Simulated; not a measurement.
C4H10S can be A, `CCC(C)S`, or B, `CSC(C)C`.

Isolated molecules relaxed with PBE0-D4/def2-TZVP; ΔE leaves out vibrations. CCSD(T)/CBS is the MP2 limit (def2-TZVPP, def2-QZVPP) plus CCSD(T) − MP2 in def2-TZVPP, frozen cores. DFT in def2-TZVPP. B3LYP here is the variant with VWN-RPA as its local correlation; programs differ in this. One conformer a species, not always the lowest.

Question: Which isomer does CCSD(T)/CBS put lower? Give the gap. (Best estimate.)

Answer: Computed: A, by 7.5 kJ/mol.

Question: Give E(B) − E(A) in kJ/mol with HF/def2-TZVPP, LDA (SPW92), CCSD/def2-TZVPP, B3LYP-D4, CCSD(T)/def2-TZVPP, MP2/def2-TZVPP, r2SCAN-D4. (Best estimate.)

Answer: the program gave: HF/def2-TZVPP 9.2, LDA (SPW92) 9.5, CCSD/def2-TZVPP 10.6, B3LYP-D4 4.5, CCSD(T)/def2-TZVPP 9.6, MP2/def2-TZVPP 8.0, r2SCAN-D4 5.2. None reverses the order clearly.

Question: Does the order hold for the free energy at 298.15 K (harmonic terms from PBE0-D4)? (Best estimate.)

Answer: The calculation gave: Yes: G(B) − G(A) = +8.4 kJ/mol, for one conformer each. Modes under 60 cm⁻¹, often nearly free rotors, make the harmonic entropy too high.

Largest T1 diagnostic: 0.009.

Leaving LDA and LC-ωPBE aside and taking each functional with its dispersion term where it has one, the values, not all of them listed here, spread over 5.2 kJ/mol, from revPBE-D4 to PBE-QIDH. LDA lies +5.4 kJ/mol from PBE without D4. At CCSD(T), def2-SVP lies +11.0 kJ/mol from the extrapolated value and def2-TZVPP +2.1 kJ/mol.

Wall times of runs on species here (15 atoms): revPBE-D4/def2-TZVPP single point (2 runs), 3 to 3.2 s each; PBE0-D4/def2-TZVPP single point (2 runs), 3.7 to 4.2 s each; PBE0-D4/def2-TZVP relaxation (2 runs), 29 to 36 s each; CCSD(T)/def2-TZVPP single point (2 runs), 5.2 to 17 min each. They ran on 4 threads of Arm Neoverse V1 or Intel Xeon. The hosts were shared, and the program was a development build.
